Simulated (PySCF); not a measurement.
# C2H3FO (acetyl fluoride): HF/3-21G

Aim: the energy change on altering one bond length of C2H3FO (acetyl fluoride) at HF/3-21G, from 2 runs. The job is set up through a Python script.

The calculation is run with PySCF 2.14.0.

2 further runs of the same task are left out: 2 set aside as unsound or not needed. Runs told in other sessions of the task aren't counted.

## Step 1: The structure to begin with

The species is C2H3FO (7 atoms), meant as a singlet with charge 0. As SMILES, `CC(=O)F`. The shape is that of a GFN2-xTB optimisation.

Bond lengths: C1–C2 1.485 Å, C2–O3 1.178 Å, C2–F4 1.369 Å, C1–H5 1.085 Å, C1–H6 1.089 Å, C1–H7 1.089 Å. Angles: C1–C2–O3 130.8°, C1–C2–F4 110.2°, O3–C2–F4 119.0°, C2–C1–H5 110.1°, C2–C1–H6 109.3°, C2–C1–H7 109.1°, H5–C1–H6 110.5°, H5–C1–H7 110.2°, H6–C1–H7 107.7°.

## Step 2: A single-point energy at HF/3-21G

The input, start.xyz:

```xyz
7

C      0.487480     0.014070     0.446580
C     -0.696460    -0.034420    -0.448050
O     -1.843570    -0.137060    -0.201820
F     -0.304710     0.066810    -1.755740
H      0.179210    -0.110540     1.479800
H      1.186800    -0.769790     0.161010
H      0.991240     0.970930     0.318210
```

The input, input.py:

```python
from pyscf import gto

molecule = gto.M(
    atom='start.xyz',
    verbose=3,
    spin=0,
    charge=0,
    basis='3-21g',
    max_memory=1860,
)

hf = molecule.RHF()
hf.conv_tol = 1e-10
hf.kernel()
if not hf.converged:
    hf = hf.newton().run(hf.mo_coeff, hf.mo_occ)

e_tot = hf.e_tot
print('Final energy', e_tot)
```

Started as:

```bash
$ OMP_NUM_THREADS=1 python input.py
```

The log of the run:

```text
converged SCF energy = -250.406304630656
Final energy -250.4063046306555
```

Wall time 0.87 s (1 thread of Arm Neoverse V1, shared host); peak memory 0.12 GiB.

## Step 3: The distorted shape, same level

The input, input.py:

```python
from pyscf import gto

mol = gto.M(
    atom=[
    ('C', (0.277665, 0.249249, 0.532259)),
    ('C', (-0.906275, 0.200759, -0.362371)),
    ('O', (-2.053385, 0.098119, -0.116141)),
    ('F', (-0.514525, 0.301989, -1.670061)),
    ('H', (-0.030605, 0.124639, 1.565479)),
    ('H', (1.186800, -0.769790, 0.161010)),
    ('H', (0.781425, 1.206109, 0.403889)),
],
    basis='3-21g',
    charge=0,
    verbose=3,
    max_memory=1860,
    spin=0,
)

hf = mol.RHF()
hf.conv_tol = 1e-10
hf.kernel()
if not hf.converged:
    hf = hf.newton().run(hf.mo_coeff, hf.mo_occ)

e_final = hf.e_tot
print('E(%s) = %.9f' % ('HF', e_final))
```

Started as:

```bash
$ OMP_NUM_THREADS=1 python input.py
```

The log of the run:

```text
converged SCF energy = -250.364072072815
E(HF) = -250.364072073
```

It took 0.87 s on 1 thread of Arm Neoverse V1, shared host; peak memory 0.12 GiB.

## Step 4: Results

Level: HF/3-21G.

```
                                                         quantity          value
                                        first shape: total energy  -250.40630 Eh
                                       first shape: dipole moment         3.34 D
                                         first shape: HOMO energy      -13.05 eV
                                         first shape: LUMO energy        4.38 eV
                                       first shape: HOMO–LUMO gap       17.43 eV
                                    distorted shape: total energy  -250.36407 Eh
                                   distorted shape: dipole moment         3.30 D
                                     distorted shape: HOMO energy      -12.96 eV
                                     distorted shape: LUMO energy        3.61 eV
                                   distorted shape: HOMO–LUMO gap       16.57 eV
energy change with the C1–H6 bond stretched from 1.089 to 1.415 Å       1.149 eV
```

In words: With the C1–H6 bond stretched from 1.089 to 1.415 Å the energy rises by 1.15 eV (111 kJ/mol). The first shape isn't relaxed at this level, so the change isn't measured from a minimum. Mulliken charges (first shape) run from -0.72 on C1 to +0.87 on C2; they depend strongly on the basis.
